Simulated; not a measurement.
# C3H5O: the cost of one run

Program: the Python package of the program. Level of theory: CAM-B3LYP/def2-SVP. These are calculated values, not measurements.

## Step 1: Starting point

Bond lengths: C1–C2 1.523 Å, C2–C3 1.497 Å, C3–O4 1.221 Å, C1–H5 1.111 Å, C1–H6 1.110 Å, C1–H7 1.111 Å, C2–H8 1.111 Å, C3–H9 1.084 Å. Angles: C1–C2–C3 111.5°, C1–C2–H8 110.4°, C3–C2–H8 110.1°, C2–C1–H5 110.1°, C2–C1–H6 109.3°, C2–C1–H7 110.4°, H5–C1–H6 108.6°, H5–C1–H7 109.5°, H6–C1–H7 108.8°, C2–C3–O4 120.6°, C2–C3–H9 119.6°, O4–C3–H9 119.8°.

c3h5o.xyz, read by the script:

```xyz
9

C    -1.12040    0.07760   -0.01500
C     0.17970   -0.63980   -0.35380
C     1.36830    0.23910   -0.11900
O     1.66250    0.59660    1.01060
H    -1.21800    0.99990   -0.62610
H    -1.97700   -0.59050   -0.24160
H    -1.14780    0.34260    1.06360
H     0.27240   -1.57420    0.24000
H     1.98040    0.54880   -0.95880
```

## Step 2: The code

The input, c3h5o.py:

```python
'''Stretching a bond of C3H5O, the rest held rigid.'''

import dft
import matplotlib.pyplot as plt
import numpy as np


def main() -> None:
    c3h5o = dft.Crystal.molecule_from_extxyz('c3h5o.xyz')

    symbols = [site.symbol for site in c3h5o.cartesian_sites]
    start = np.array([site.position_ang for site in c3h5o.cartesian_sites])
    axis = (start[4] - start[0]) / np.linalg.norm(start[4] - start[0])
    moving = [4]
    lengths, energies = [0.977, 1.022, 1.066, 1.111, 1.155, 1.2, 1.244, 1.311], []
    for length in lengths:
        xyz = start.copy()
        xyz[moving] += (length - np.linalg.norm(start[4] - start[0])) * axis
        point = dft.Crystal.molecule()
        for symbol, place in zip(symbols, xyz):
            point = point.atom(symbol, place.tolist())
        base = (
            point.calculation()
            .basis(gaussian='def2-SVP')
            .functional('cam_b3lyp')
            .spin('collinear', total=1)
        )
        data = base.run().report
        energies.append(data['free_energy_ev'])
        print(f'r = {length:6.3f} A  E = {energies[-1]:.5f} eV  <S^2> = {abs(data["mean_field"]["state"]["spin_squared"]):.3f}')

    # quartic fit about the minimum
    fit = np.polynomial.Polynomial.fit(lengths, np.array(energies) - min(energies), 4).convert()
    roots = [r.real for r in fit.deriv().roots() if abs(r.imag) < 1e-9 and fit.deriv(2)(r.real) > 0]
    r_e = min(roots, key=lambda r: abs(r - lengths[int(np.argmin(energies))]))
    print(f'minimum of the fit at {r_e:.4f} A, force constant {fit.deriv(2)(r_e):.2f} eV/A^2')
    plt.figure(figsize=(4.5, 3))
    plt.plot(lengths, np.array(energies) - min(energies), 'o-')
    plt.xlabel('bond length (A)')
    plt.ylabel('E - E(min) (eV)')
    plt.tight_layout()
    plt.savefig('scan.png', dpi=100)


if __name__ == '__main__':
    main()
```

## Step 3: The input behind the calls

The engine receives this input (first run):

```yaml
crystal:
  periodic: [false, false, false]
  atoms:
    - { symbol: C, position_ang: [-1.1204, 0.0776, -0.015] }
    - { symbol: C, position_ang: [0.1797, -0.6398, -0.3538] }
    - { symbol: C, position_ang: [1.3683, 0.2391, -0.119] }
    - { symbol: O, position_ang: [1.6625, 0.5966, 1.0106] }
    - { symbol: H, position_ang: [-1.2062531232746563, 0.8888944220923727, -0.5525496273887552] }
    - { symbol: H, position_ang: [-1.977, -0.5905, -0.2416] }
    - { symbol: H, position_ang: [-1.1478, 0.3426, 1.0636] }
    - { symbol: H, position_ang: [0.2724, -1.5742, 0.24] }
    - { symbol: H, position_ang: [1.9804, 0.5488, -0.9588] }
basis:
  gaussian:
    orbitals: def2-SVP
hamiltonian:
  xc: cam_b3lyp
magnetization:
  spin_polarized: true
  initial_magnetization: 1.0
```

## Step 4: The run

Command:

```console
$ python c3h5o.py
```

Q: Estimate wall time and peak memory on 1 thread of Arm Neoverse V1, shared host.

About 31 s, with a peak of 0.3 GiB.
